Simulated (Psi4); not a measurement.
**HNO2 (nitrous acid): BP86/cc-pVDZ (sweep point 6)**

What is the vertical ionisation energy of HNO2 (nitrous acid) at BP86/cc-pVDZ (sweep point 6)? 

Program for the calculation: Psi4 1.11.

4 further runs of the same task are left out: 4 set aside as unsound or not needed.

## Step 1: The system as given

The species is HNO2 (4 atoms), meant as a singlet with charge 0. As SMILES, `O=NO`. Geometry: relaxed at GFN2-xTB.

Bond lengths: O1–N2 1.181 Å, N2–O3 1.392 Å, O3–H4 0.968 Å. Angles: O1–N2–O3 113.7°, N2–O3–H4 106.9°.

## Step 2: The energy at BP86/cc-pVDZ (sweep point 6)

Input file hno2.inp:

```
memory 1.6 GB

molecule mol {
  0 1
  O      0.424700     0.045690     1.471310
  N      0.319310    -0.411420     0.387280
  O     -0.357270     0.415910    -0.505360
  H     -0.386730    -0.050180    -1.353230
  units angstrom
  symmetry c1
}

set puream true
set scf_type pk
set dft_radial_points 99
set dft_spherical_points 590

energy("bp86/cc-pVDZ")
print_variables()
```

The run is started by

```bash
psi4 hno2.inp hno2.out -n 1
```

hno2.out:

```text
Psi4 1.11 release

   => Loading Basis Set <=

    Name: CC-PVDZ
    Role: ORBITAL
    Keyword: BASIS

         ---------------------------------------------------------
                                   SCF
                              RKS Reference
                        1 Threads,   1525 MiB Core
         ---------------------------------------------------------

  ==> Geometry <==

    Molecular point group: c1
    Full point group: C1

    Geometry (in Angstrom), charge = 0, multiplicity = 1:

       Center              X                  Y                   Z               Mass
    ------------   -----------------  -----------------  -----------------  -----------------
         O            0.314912286751     0.012253598501     1.056219001955    15.994914619570
         N            0.209522286751    -0.444856401499    -0.027810998045    14.003074004430
         O           -0.467057713249     0.382473598501    -0.920450998045    15.994914619570
         H           -0.496517713249    -0.083616401499    -1.768320998045     1.007825032230

  Running in c1 symmetry.

  Rotational constants: A =      3.40970  B =      0.41447  C =      0.36955 [cm^-1]
  Rotational constants: A = 102220.17443  B =  12425.55876  C =  11078.84916 [MHz]
  Nuclear repulsion =   69.815417064955625

  Charge       = 0
  Multiplicity = 1
  Electrons    = 24
  Nalpha       = 12
  Nbeta        = 12

  ==> Algorithm <==

  SCF Algorithm Type is PK.
  DIIS enabled.
  MOM disabled.
  Fractional occupation disabled.
  Guess Type is SAD.
  Energy threshold   = 1.00e-06
  Density threshold  = 1.00e-06
  Integral threshold = 1.00e-12

  ==> Primary Basis <==

  Basis Set: CC-PVDZ
    Blend: CC-PVDZ
    Number of shells: 21
    Number of basis functions: 47
    Number of Cartesian functions: 50
    Spherical Harmonics?: true
    Max angular momentum: 2

  ==> DFT Potential <==

   => LibXC <=

    Version 7.1.2

   => Composite Functional: BP86 <=

    BP86 GGA Exchange-Correlation Functional

    Deriv               =              1
    GGA                 =           TRUE
    Meta                =          FALSE

    Exchange Hybrid     =          FALSE
    MP2 Hybrid          =          FALSE

   => Exchange Functionals <=

    1.0000     XC_GGA_X_B88

   => Correlation Functionals <=

    1.0000     XC_GGA_C_P86

   => LibXC Density Thresholds  <==

    XC_GGA_C_P86:  1.00E-15
    XC_GGA_X_B88:  1.00E-15

   => Molecular Quadrature <=

    Radial Scheme          =       TREUTLER
    Pruning Scheme         =           NONE
    Nuclear Scheme         =       TREUTLER

    Blocking Scheme        =         OCTREE
    BS radius alpha        =              1
    Pruning alpha          =              1
    Radial Points          =             99
    Spherical Points       =            590
    Total Points           =         223953
    Total Blocks           =           1705
    Max Points             =            256
    Max Functions          =             47
    Weights Tolerance      =       1.00E-15

  ==> Integral Setup <==

  Using in-core PK algorithm.
   Calculation information:
      Number of atoms:                   4
      Number of AO shells:              21
      Number of primitives:             71
      Number of atomic orbitals:        50
      Number of basis functions:        47

      Integral cutoff                 1.00e-12
      Number of threads:                 1

  Performing in-core PK
  Using 1273512 doubles for integral storage.
  We computed 26780 shell quartets total.
  Whereas there are 26796 unique shell quartets.

  ==> DiskJK: Disk-Based J/K Matrices <==

    J tasked:                  Yes
    K tasked:                   No
    wK tasked:                  No
    Memory [MiB]:              862
    Schwarz Cutoff:          1E-12

  Cached 100.0% of DFT collocation blocks in 0.275 [GiB].

  Minimum eigenvalue in the overlap matrix is 1.0191765069E-02.
  Reciprocal condition number of the overlap matrix is 2.8438977397E-03.
    Using symmetric orthogonalization.

  ==> Pre-Iterations <==

  SCF Guess: Superposition of Atomic Densities via on-the-fly atomic UHF (no occupation information).

   -------------------------
    Irrep   Nso     Nmo
   -------------------------
     A         47      47
   -------------------------
    Total      47      47
   -------------------------

  ==> Iterations <==

                        Total Energy        Delta E     RMS |[F,P]|

   @RKS iter SAD:  -205.44482105322126   -2.05445e+02   0.00000e+00
   @RKS iter   1:  -205.61639855749314   -1.71578e-01   1.22338e-02 ADIIS/DIIS
   @RKS iter   2:  -205.29124729377043    3.25151e-01   2.31906e-02 ADIIS/DIIS
   @RKS iter   3:  -205.71754979080990   -4.26302e-01   4.10145e-03 ADIIS/DIIS
   @RKS iter   4:  -205.73047525694477   -1.29255e-02   2.30925e-03 ADIIS/DIIS
   @RKS iter   5:  -205.73419220467753   -3.71695e-03   1.24495e-03 ADIIS/DIIS
   @RKS iter   6:  -205.73552355189358   -1.33135e-03   9.36142e-05 DIIS
   @RKS iter   7:  -205.73553019888385   -6.64699e-06   1.92156e-05 DIIS
   @RKS iter   8:  -205.73553054287797   -3.43994e-07   2.08469e-06 DIIS
   @RKS iter   9:  -205.73553052829618    1.45818e-08   2.66173e-07 DIIS
  Energy and wave function converged.

  ==> Post-Iterations <==

   Electrons on quadrature grid:
      Ntotal   =   24.0000001111 ; deviation = 1.111e-07

    Orbital Energies [Eh]
    ---------------------

    Doubly Occupied:

       1A    -18.851224     2A    -18.849543     3A    -14.172406
       4A     -1.127901     5A     -0.978416     6A     -0.628502
       7A     -0.503474     8A     -0.451519     9A     -0.442418
      10A     -0.351363    11A     -0.305430    12A     -0.219076

    Virtual:

      13A     -0.110403    14A      0.023919    15A      0.102979
      16A      0.285629    17A      0.507371    18A      0.626641
      19A      0.638161    20A      0.640313    21A      0.755902
      22A      0.809553    23A      0.855686    24A      0.895954
      25A      0.896193    26A      0.922753    27A      1.045131
      28A      1.195329    29A      1.309144    30A      1.539422
      31A      1.604396    32A      1.637847    33A      1.664339
      34A      1.759301    35A      1.988268    36A      2.037225
      37A      2.291061    38A      2.462250    39A      2.516278
      40A      2.721933    41A      2.762205    42A      2.798674
      43A      3.023451    44A      3.133448    45A      3.236882
      46A      3.408855    47A      3.565977

    Final Occupation by Irrep:
              A
    DOCC [    12 ]
    NA   [    12 ]
    NB   [    12 ]

  @RKS Final Energy:  -205.73553052829618

   => Energetics <=

    Nuclear Repulsion Energy =             69.8154170649556249
    One-Electron Energy =                -419.8757165463027832
    Two-Electron Energy =                 168.6973792683020292
    DFT Exchange-Correlation Energy =     -24.3726103152510447
    Empirical Dispersion Energy =           0.0000000000000000
    VV10 Nonlocal Energy =                  0.0000000000000000
    Total Energy =                       -205.7355305282961808

Computation Completed

Properties will be evaluated at   0.000000,   0.000000,   0.000000 [a0]

Properties computed using the SCF density matrix

 Multipole Moments:

 ------------------------------------------------------------------------------------
     Multipole            Electronic (a.u.)      Nuclear  (a.u.)        Total (a.u.)
 ------------------------------------------------------------------------------------

 L = 1.  Multiply by 2.5417464519 to convert [e a0] to [Debye]
 Dipole X            :          0.3184926           -0.4668098           -0.1483173
 Dipole Y            :         -0.1384276           -0.0751991           -0.2136267
 Dipole Z            :          0.8248046           -1.6570138           -0.8322092
 Magnitude           :                                                    0.8718982

 ------------------------------------------------------------------------------------

	total time  =          5 seconds =       0.08 minutes

  Variable Map:
  ----------------------------------------------------------------------------
  "CURRENT ENERGY"              =>    -205.735530528296
  "CURRENT REFERENCE ENERGY"    =>    -205.735530528296
  "DD SOLVATION ENERGY"         =>       0.000000000000
  "DFT FUNCTIONAL TOTAL ENERGY" =>    -205.735530528296
  "DFT TOTAL ENERGY"            =>    -205.735530528296
  "DFT VV10 ENERGY"             =>       0.000000000000
  "DFT XC ENERGY"               =>     -24.372610315251
  "GRID ELECTRONS ALPHA"        =>      12.000000055528
  "GRID ELECTRONS BETA"         =>      12.000000055528
  "GRID ELECTRONS TOTAL"        =>      24.000000111056
  "NUCLEAR REPULSION ENERGY"    =>      69.815417064956
  "ONE-ELECTRON ENERGY"         =>    -419.875716546303
  "PCM POLARIZATION ENERGY"     =>       0.000000000000
  "PE ENERGY"                   =>       0.000000000000
  "SCF ITERATION ENERGY"        =>    -205.735530528296
  "SCF ITERATIONS"              =>       9.000000000000
  "SCF TOTAL ENERGY"            =>    -205.735530528296
  "TWO-ELECTRON ENERGY"         =>     168.697379268302
  "XC GRID RADIAL POINTS"       =>      99.000000000000
  "XC GRID SPHERICAL POINTS"    =>     590.000000000000
  "XC GRID TOTAL POINTS"        =>  223953.000000000000

  Array Variable Map:
  ----------------------------------------------------------------------------
  "CURRENT DIPOLE"              =>      -0.148317258138 ... -0.832209198361 1 by 3
  "SCF DIPOLE"                  =>      -0.148317258138 ... -0.832209198361 1 by 3
  "SCF TOTAL ENERGIES"          =>    -205.444821053221 ... -205.735530528296 1 by 10

    Psi4 run time: 0:00:04.18
```

It took 5.7 s on 1 thread of Intel Xeon 6975P-C (Granite Rapids), shared host; peak memory 0.52 GiB.

## Step 3: The doublet cation

Input file input.in:

```
memory 1600 MB

molecule system {
  1 2
  O      0.424700     0.045690     1.471310
  N      0.319310    -0.411420     0.387280
  O     -0.357270     0.415910    -0.505360
  H     -0.386730    -0.050180    -1.353230
  symmetry c1
}

set {
  reference            uks
  puream               true
  scf_type             pk
  dft_radial_points    99
  dft_spherical_points 590
  maxiter              150
}

energy("bp86/cc-pVDZ")
```

The run is started by

```bash
psi4 input.in input.out -n 1
```

input.out:

```text
Psi4 1.11 release

   => Loading Basis Set <=

    Name: CC-PVDZ
    Role: ORBITAL
    Keyword: BASIS

         ---------------------------------------------------------
                                   SCF
                              UKS Reference
                        1 Threads,   1525 MiB Core
         ---------------------------------------------------------

  ==> Geometry <==

    Molecular point group: c1
    Full point group: C1

    Geometry (in Angstrom), charge = 1, multiplicity = 2:

       Center              X                  Y                   Z               Mass
    ------------   -----------------  -----------------  -----------------  -----------------
         O            0.314912286751     0.012253598501     1.056219001955    15.994914619570
         N            0.209522286751    -0.444856401499    -0.027810998045    14.003074004430
         O           -0.467057713249     0.382473598501    -0.920450998045    15.994914619570
         H           -0.496517713249    -0.083616401499    -1.768320998045     1.007825032230

  Running in c1 symmetry.

  Rotational constants: A =      3.40970  B =      0.41447  C =      0.36955 [cm^-1]
  Rotational constants: A = 102220.17443  B =  12425.55876  C =  11078.84916 [MHz]
  Nuclear repulsion =   69.815417064955625

  Charge       = 1
  Multiplicity = 2
  Electrons    = 23
  Nalpha       = 12
  Nbeta        = 11

  ==> Algorithm <==

  SCF Algorithm Type is PK.
  DIIS enabled.
  MOM disabled.
  Fractional occupation disabled.
  Guess Type is SAD.
  Energy threshold   = 1.00e-06
  Density threshold  = 1.00e-06
  Integral threshold = 1.00e-12

  ==> Primary Basis <==

  Basis Set: CC-PVDZ
    Blend: CC-PVDZ
    Number of shells: 21
    Number of basis functions: 47
    Number of Cartesian functions: 50
    Spherical Harmonics?: true
    Max angular momentum: 2

  ==> DFT Potential <==

   => LibXC <=

    Version 7.1.2

   => Composite Functional: BP86 <=

    BP86 GGA Exchange-Correlation Functional

    Deriv               =              1
    GGA                 =           TRUE
    Meta                =          FALSE

    Exchange Hybrid     =          FALSE
    MP2 Hybrid          =          FALSE

   => Exchange Functionals <=

    1.0000     XC_GGA_X_B88

   => Correlation Functionals <=

    1.0000     XC_GGA_C_P86

   => LibXC Density Thresholds  <==

    XC_GGA_C_P86:  1.00E-15
    XC_GGA_X_B88:  1.00E-15

   => Molecular Quadrature <=

    Radial Scheme          =       TREUTLER
    Pruning Scheme         =           NONE
    Nuclear Scheme         =       TREUTLER

    Blocking Scheme        =         OCTREE
    BS radius alpha        =              1
    Pruning alpha          =              1
    Radial Points          =             99
    Spherical Points       =            590
    Total Points           =         223953
    Total Blocks           =           1705
    Max Points             =            256
    Max Functions          =             47
    Weights Tolerance      =       1.00E-15

  ==> Integral Setup <==

  Using in-core PK algorithm.
   Calculation information:
      Number of atoms:                   4
      Number of AO shells:              21
      Number of primitives:             71
      Number of atomic orbitals:        50
      Number of basis functions:        47

      Integral cutoff                 1.00e-12
      Number of threads:                 1

  Performing in-core PK
  Using 1273512 doubles for integral storage.
  We computed 26780 shell quartets total.
  Whereas there are 26796 unique shell quartets.

  ==> DiskJK: Disk-Based J/K Matrices <==

    J tasked:                  Yes
    K tasked:                   No
    wK tasked:                  No
    Memory [MiB]:              862
    Schwarz Cutoff:          1E-12

  Cached 100.0% of DFT collocation blocks in 0.275 [GiB].

  Minimum eigenvalue in the overlap matrix is 1.0191765069E-02.
  Reciprocal condition number of the overlap matrix is 2.8438977397E-03.
    Using symmetric orthogonalization.

  ==> Pre-Iterations <==

  SCF Guess: Superposition of Atomic Densities via on-the-fly atomic UHF (no occupation information).

   -------------------------
    Irrep   Nso     Nmo
   -------------------------
     A         47      47
   -------------------------
    Total      47      47
   -------------------------

  ==> Iterations <==

                        Total Energy        Delta E     RMS |[F,P]|

   @UKS iter SAD:  -205.44482105322126   -2.05445e+02   0.00000e+00
   @UKS iter   1:  -205.26934694353631    1.75474e-01   9.34652e-03 ADIIS/DIIS
   @UKS iter   2:  -203.92873679392076    1.34061e+00   3.77085e-02 ADIIS/DIIS
   @UKS iter   3:  -205.19930931943728   -1.27057e+00   1.29897e-02 ADIIS/DIIS
   @UKS iter   4:  -205.31561333438142   -1.16304e-01   5.54782e-03 ADIIS/DIIS
   @UKS iter   5:  -205.34268725064322   -2.70739e-02   4.01500e-04 ADIIS/DIIS
   @UKS iter   6:  -205.34284909307971   -1.61842e-04   1.32471e-04 ADIIS/DIIS
   @UKS iter   7:  -205.34286393216229   -1.48391e-05   3.87515e-05 DIIS
   @UKS iter   8:  -205.34286529882723   -1.36666e-06   1.60516e-05 DIIS
   @UKS iter   9:  -205.34286561264352   -3.13816e-07   2.93993e-06 DIIS
   @UKS iter  10:  -205.34286563273955   -2.00960e-08   8.22673e-07 DIIS
  Energy and wave function converged.

  ==> Post-Iterations <==

   Electrons on quadrature grid:
      Nalpha   =   12.0000000595 ; deviation = 5.948e-08
      Nbeta    =   11.0000000453 ; deviation = 4.530e-08
      Ntotal   =   23.0000001048 ; deviation = 1.048e-07

   @Spin Contamination Metric:   2.698277133E-03
   @S^2 Expected:                7.500000000E-01
   @S^2 Observed:                7.526982771E-01
   @S   Expected:                5.000000000E-01
   @S   Observed:                5.000000000E-01

    Orbital Energies [Eh]
    ---------------------

    Alpha Occupied:

       1A    -19.277651     2A    -19.235465     3A    -14.576897
       4A     -1.518429     5A     -1.349766     6A     -0.995038
       7A     -0.883345     8A     -0.818064     9A     -0.817816
      10A     -0.722465    11A     -0.658426    12A     -0.622513

    Alpha Virtual:

      13A     -0.482208    14A     -0.287758    15A     -0.212163
      16A     -0.073621    17A      0.228838    18A      0.289434
      19A      0.312424    20A      0.315650    21A      0.420736
      22A      0.497028    23A      0.543817    24A      0.570817
      25A      0.577249    26A      0.612043    27A      0.726559
      28A      0.895541    29A      0.988243    30A      1.171654
      31A      1.233516    32A      1.285207    33A      1.323705
      34A      1.401666    35A      1.678070    36A      1.687710
      37A      1.913167    38A      2.067179    39A      2.119425
      40A      2.366383    41A      2.383558    42A      2.450373
      43A      2.649939    44A      2.759568    45A      2.881137
      46A      3.031515    47A      3.219239

    Beta Occupied:

       1A    -19.265277     2A    -19.228706     3A    -14.571267
       4A     -1.502637     5A     -1.332729     6A     -0.977587
       7A     -0.857849     8A     -0.808485     9A     -0.794873
      10A     -0.696988    11A     -0.650832

    Beta Virtual:

      12A     -0.566510    13A     -0.468899    14A     -0.266842
      15A     -0.208908    16A     -0.057068    17A      0.233285
      18A      0.300559    19A      0.321463    20A      0.328765
      21A      0.438340    22A      0.506856    23A      0.548062
      24A      0.586614    25A      0.590957    26A      0.634850
      27A      0.742196    28A      0.896396    29A      0.997881
      30A      1.177348    31A      1.253142    32A      1.304763
      33A      1.336290    34A      1.417198    35A      1.686018
      36A      1.698645    37A      1.931850    38A      2.103540
      39A      2.156016    40A      2.380730    41A      2.411370
      42A      2.456668    43A      2.660600    44A      2.784794
      45A      2.894837    46A      3.051331    47A      3.232144

    Final Occupation by Irrep:
              A
    DOCC [    11 ]
    SOCC [     1 ]
    NA   [    12 ]
    NB   [    11 ]

  @UKS Final Energy:  -205.34286563273955

   => Energetics <=

    Nuclear Repulsion Energy =             69.8154170649556249
    One-Electron Energy =                -411.0021126748777078
    Two-Electron Energy =                 159.7650878344747980
    DFT Exchange-Correlation Energy =     -23.9212578572922538
    Empirical Dispersion Energy =           0.0000000000000000
    VV10 Nonlocal Energy =                  0.0000000000000000
    Total Energy =                       -205.3428656327395458

  UHF NO Occupations:
  HONO-2 :   10  A 1.9997584
  HONO-1 :   11  A 1.9992151
  HONO-0 :   12  A 1.0000000
  LUNO+0 :   13  A 0.0007849
  LUNO+1 :   14  A 0.0002416
  LUNO+2 :   15  A 0.0001647
  LUNO+3 :   16  A 0.0000844

Computation Completed

Properties will be evaluated at   0.000000,   0.000000,   0.000000 [a0]

Properties computed using the SCF density matrix

 Multipole Moments:

 ------------------------------------------------------------------------------------
     Multipole            Electronic (a.u.)      Nuclear  (a.u.)        Total (a.u.)
 ------------------------------------------------------------------------------------

 L = 1.  Multiply by 2.5417464519 to convert [e a0] to [Debye]
 Dipole X            :          0.3693790           -0.4668098           -0.0974309
 Dipole Y            :         -0.3009543           -0.0751991           -0.3761534
 Dipole Z            :          0.7302860           -1.6570138           -0.9267278
 Magnitude           :                                                    1.0048923

 ------------------------------------------------------------------------------------

	total time  =          5 seconds =       0.08 minutes

    Psi4 run time: 0:00:04.91
```

It took 6.3 s on 1 thread of Intel Xeon 6975P-C (Granite Rapids), shared host; peak memory 0.53 GiB.

## Step 4: What came out

At BP86/cc-pVDZ (sweep point 6):

| quantity | value |
| --- | --- |
| singlet HNO2: total energy | -205.73553 Eh |
| singlet HNO2: dipole moment | 2.22 D |
| singlet HNO2: HOMO energy | -5.96 eV |
| singlet HNO2: LUMO energy | -3.00 eV |
| singlet HNO2: HOMO–LUMO gap | 2.96 eV |
| doublet cation: total energy | -205.34287 Eh |
| doublet cation: HOMO energy (highest over α and β) | -16.94 eV |
| doublet cation: LUMO energy (lowest over α and β) | -15.42 eV |
| doublet cation: ⟨S²⟩ | 0.753 |
| vertical ionisation energy (to the doublet cation) | 10.685 eV |

**Reading.** Removing an electron at fixed nuclei costs 10.68 eV (1031 kJ/mol). The negative HOMO energy of the first species, 5.96 eV, lies 4.72 eV below that difference.
